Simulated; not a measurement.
# One shape, several levels: triplet NH3

We compute a comparison of 6 runs (U-r2SCAN/6-31G, U-wB97X/6-31G, UB2PLYP/3-21G, UCAM-B3LYP/3-21G, USVWN5/3-21G, UCCSD(T)/6-31G) of triplet NH3. 

The results are computed with an electronic-structure code.

### Step 1. Starting point

NH3 has 4 atoms, charge 0, and is taken as a triplet. As SMILES of the parent species, `N`. Geometry: relaxed at PBE0-D4/def2-TZVP. That shape belongs to the parent species and isn't relaxed for this state.

Bond lengths: N1–H2 1.013 Å, N1–H3 1.013 Å, N1–H4 1.013 Å. Angles: H2–N1–H3 107.1°, H2–N1–H4 107.1°, H3–N1–H4 107.1°.

### Step 2. The energy at U-r2SCAN/6-31G (run 1)

Contents of run.yaml:

```yaml
basis:
  gaussian: {orbitals: 6-31G}
crystal:
  periodic: [false, false, false]
  atoms:
    - {symbol: "N", position_ang: [-0.069910, 0.249470, 0.110930]}
    - {symbol: H, position_ang: [0.490470, -0.301820, 0.749180]}
    - {symbol: H, position_ang: [-0.887480, -0.301940, -0.118910]}
    - {symbol: H, position_ang: [0.466920, 0.354280, -0.741200]}
magnetization: {spin_polarized: true, initial_magnetization: 2}
hamiltonian: {xc: {name: r2SCAN}}
accuracy: high
```

Launch:

```
dft run run.yaml --threads 1 --pin off --max-ram 3480MiB --events-out events.jsonl --progress --plain --runs-dir runs
```

Standard output:

```text
Warning: RAYON_NUM_THREADS=1 ignored (pool sized by the plan → 1); use --threads N
Functional definition: r2SCAN
  name "r2SCAN"
  parameter k0 = 0.174
  parameter k1 = 0.065
  parameter a1 = 4.9479
  exchange = r2scan_x(k0 = k0, k1 = k1, a1 = a1)
  correlation = r2scan_c
351 factors; integrals over basis functions are off by at most 8.1e-9 eV
mean field evaluation 1: about -1528.8330 eV, gradient 1.8e1 eV
mean field evaluation 2: about -1528.2419 eV, gradient 2.1e1 eV
mean field evaluation 4: about -1530.1762 eV, gradient 8.5e-2 eV
mean field evaluation 8: about -1530.1685 eV, gradient 2.0e-3 eV
mean field evaluation 16: about -1530.1685 eV, gradient 1.2e-7 eV
mean field -1530.16853890 eV, -56.2326566192 hartree, gradient 2.0e-8 eV, S^2 2.001538; 0 other end points of the search recorded, 0 dependent functions left out
reference -1530.16853966 eV, -56.2326566470 hartree; 6, 4 occupied and 9, 11 virtual orbitals, 351 factors
Total energy: -1530.16853966 eV, -56.2326566470 hartree
```

Run time: 0.84 s. Hardware: 1 thread of Intel Xeon 6975P-C (Granite Rapids), shared host; peak memory 0.16 GiB.

### Step 3. The energy at U-wB97X/6-31G (run 2)

Contents of job.yaml:

```yaml
crystal:
  periodic: [false, false, false]
  atoms:
    - {symbol: N, position_ang: [-0.069910, 0.249470, 0.110930]}
    - {symbol: H, position_ang: [0.490470, -0.301820, 0.749180]}
    - {symbol: H, position_ang: [-0.887480, -0.301940, -0.118910]}
    - {symbol: H, position_ang: [0.466920, 0.354280, -0.741200]}
basis:
  gaussian:
    orbitals: 6-31G
total_charge: 0
magnetization:
  spin_polarized: true
  initial_magnetization: 2
hamiltonian:
  xc: {name: wB97X}
accuracy: high
```

Launch:

```
dft run job.yaml --threads 1 --pin off --max-ram 3480MiB --events-out events.jsonl --progress --plain --runs-dir runs
```

Standard output (excerpt; [...] marks lines left out):

```text
Warning: RAYON_NUM_THREADS=1 ignored (pool sized by the plan → 1); use --threads N
Functional definition: wB97X
  name "wB97X"
[...]
      + exact_x_lr(omega)
[...]
      + integral(e_c_pw_opposite_spin*poly(b97_u_opposite, 1, cos1, cos2, cos3, cos4))
351 factors; integrals over basis functions are off by at most 8.1e-9 eV
132 factors; integrals over basis functions are off by at most 2.1e-9 eV
[...]
mean field -1530.11223941 eV, -56.2305876510 hartree, gradient 5.5e-8 eV, S^2 2.001173; 0 other end points of the search recorded, 0 dependent functions left out
reference -1530.11223945 eV, -56.2305876523 hartree; 6, 4 occupied and 9, 11 virtual orbitals, 351 factors
Total energy: -1530.11223945 eV, -56.2305876523 hartree
```

Run time: 2 s. Hardware: 1 thread of Intel Xeon 6975P-C (Granite Rapids), shared host; peak memory 0.25 GiB.

Runs 3 to 4 aren't shown in full; the table further down has their settings and results.

### Step 4. The energy at USVWN5/3-21G (run 5)

Contents of job.yaml:

```yaml
basis:
  gaussian:
    orbitals: 3-21G.json
crystal:
  periodic: [false, false, false]
  atoms:
    - {symbol: "N", position_ang: [-0.069910, 0.249470, 0.110930]}
    - {symbol: H, position_ang: [0.490470, -0.301820, 0.749180]}
    - {symbol: H, position_ang: [-0.887480, -0.301940, -0.118910]}
    - {symbol: H, position_ang: [0.466920, 0.354280, -0.741200]}
magnetization:
  spin_polarized: true
  initial_magnetization: 2
hamiltonian:
  xc: {name: SVWN5}
accuracy: high
```

The basis set 3-21G is read from a file made from the Basis Set Exchange's data (not shown).

Launch:

```
dft run job.yaml --threads 1 --pin off --max-ram 3480MiB --events-out events.jsonl --progress --plain --runs-dir runs
```

Standard output:

```text
Warning: RAYON_NUM_THREADS=1 ignored (pool sized by the plan → 1); use --threads N
Functional definition: SVWN5
  name "SVWN5"
  exchange = slater_x
  correlation = vwn5_c
291 factors; integrals over basis functions are off by at most 5.5e-9 eV
mean field evaluation 1: about -1508.2100 eV, gradient 1.8e1 eV
mean field evaluation 2: about -1507.4560 eV, gradient 2.2e1 eV
mean field evaluation 4: about -1509.3546 eV, gradient 8.8e-2 eV
mean field evaluation 8: about -1509.3400 eV, gradient 1.4e-3 eV
mean field evaluation 16: about -1509.3400 eV, gradient 1.5e-8 eV
mean field -1509.34003005 eV, -55.4672230370 hartree, gradient 1.5e-8 eV, S^2 2.000637; 0 other end points of the search recorded, 0 dependent functions left out
reference -1509.34003130 eV, -55.4672230828 hartree; 6, 4 occupied and 9, 11 virtual orbitals, 291 factors
Total energy: -1509.34003130 eV, -55.4672230828 hartree
```

Run time: 0.24 s. Hardware: 1 thread of Intel Xeon 6975P-C (Granite Rapids), shared host.

### Step 5. A single-point energy at UCCSD(T)/6-31G (run 6)

Contents of run.yaml:

```yaml
crystal:
  periodic: [false, false, false]
  atoms:
    - symbol: "N"
      position_ang: [-0.069910, 0.249470, 0.110930]
    - symbol: H
      position_ang: [0.490470, -0.301820, 0.749180]
    - symbol: H
      position_ang: [-0.887480, -0.301940, -0.118910]
    - symbol: H
      position_ang: [0.466920, 0.354280, -0.741200]
basis:
  gaussian:
    orbitals: 6-31G
total_charge: 0
magnetization:
  spin_polarized: true
  initial_magnetization: 2
correlation:
  method: ccsd_t
  frozen_orbitals: {H: 0, "N": 1}
accuracy: high
scf:
  omitted_lower_state_checks: [cluster_reference, increment]
```

Launch:

```
dft run run.yaml --threads 1 --pin off --max-ram 3480MiB --events-out events.jsonl --progress --plain --runs-dir runs
```

Standard output:

```text
Warning: RAYON_NUM_THREADS=1 ignored (pool sized by the plan → 1); use --threads N
[... 12 lines left out ...]
1 core orbitals not correlated: weight in the atoms' cores, before any rotation towards them, 1.000 or more for the frozen orbitals, at most 0.000 for the correlated occupied ones
[... 24 lines left out ...]
Total energy: -1524.53629657 eV, -56.0256755310 hartree
Checks for a lower state left out: cluster_reference, increment
```

It took 0.16 s on 1 thread of Intel Xeon 6975P-C (Granite Rapids), shared host.

### Step 6. Overview of the runs

| run | level | frozen core orbitals | energy (Eh) | ⟨S²⟩ | wall time |
| --- | --- | --- | --- | --- | --- |
| 1 | U-r2SCAN/6-31G | – | -56.232657 | 2.002 | 0.84 s |
| 2 | U-wB97X/6-31G | – | -56.230588 | 2.001 | 2 s |
| 3 | UB2PLYP/3-21G | 1 | -55.863302 | 2.001 | 0.48 s |
| 4 | UCAM-B3LYP/3-21G | – | -55.918758 | 2.000 | 0.54 s |
| 5 | USVWN5/3-21G | – | -55.467223 | 2.001 | 0.24 s |
| 6 | UCCSD(T)/6-31G | 1 | -56.025676 | 2.002 | 0.16 s |

### Step 7. Outcome

```
                                         quantity         value
                              run 6: total energy  -56.02568 Eh
run 6: correlation energy (1 core orbital frozen)    -114.9 mEh
                            run 6: (T) correction     -1.46 mEh
         run 6: ⟨S²⟩ of the reference determinant         2.002
                             run 6: T1 diagnostic         0.006
```

Totals of different functionals can't be ranked against each other. All runs together took 4.3 s, the longest 2 s.
